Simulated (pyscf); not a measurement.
Elementary routes open to `[CH][N]=[CH2]` [singlet] + `[H][H]` in the gas phase (singlet surface):
A. `[CH2]=[N][CH3]` (H–H broken; C–H, C–H formed, one on each carbon)
B. `[CH2]=[N][CH3]` (H–H broken; C–H, C–H formed, both on the CH carbon)

PySCF, gas phase, ωB97X-D3(BJ)/def2-SVP geometries.

Task: Rank the routes by free-energy barrier at 1200 K, lowest first, for ωB97M-D3(BJ)/def2-TZVP energies (ideal gas, 1 atm, RRHO with modes under 100 cm⁻¹ raised to 100, one conformer, R ln 2 for chiral ones without a mode under 150 cm⁻¹).

Result: A (54.6 kcal/mol), B (58.2 kcal/mol)

Route A is the fastest of these, ahead of the next by 3.7 kcal/mol. Both routes give the same product (ΔG = -18.3 kcal/mol), so only the barriers tell them apart. At 298 K A is still the fastest. Only these routes are compared; each barrier is that of the saddle found, and lower ones may exist.
